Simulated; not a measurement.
fcc Cu, treated with PBEsol (PAW).

Run with plane-wave cutoff 520 eV, 20×20×20 k mesh, Fermi–Dirac smearing 0.1 eV, perturbation theory, no spin polarisation, scalar-relativistic PAW data made under PBE.

Computed at the level's own relaxed cell.

Harmonic phonon frequencies (cm⁻¹; i marks an imaginary mode):

```json
[
 {"q point": "X", "frequencies": "(withheld)"},
 {"q point": "L", "frequencies": "(withheld)"},
 {"q point": "W", "frequencies": "178 220 220"}
]
```

### Question
Fill in the missing entries.

### Answer

- X, frequencies: 181 181 258
- L, frequencies: 121 121 263

No imaginary mode appears at these points.
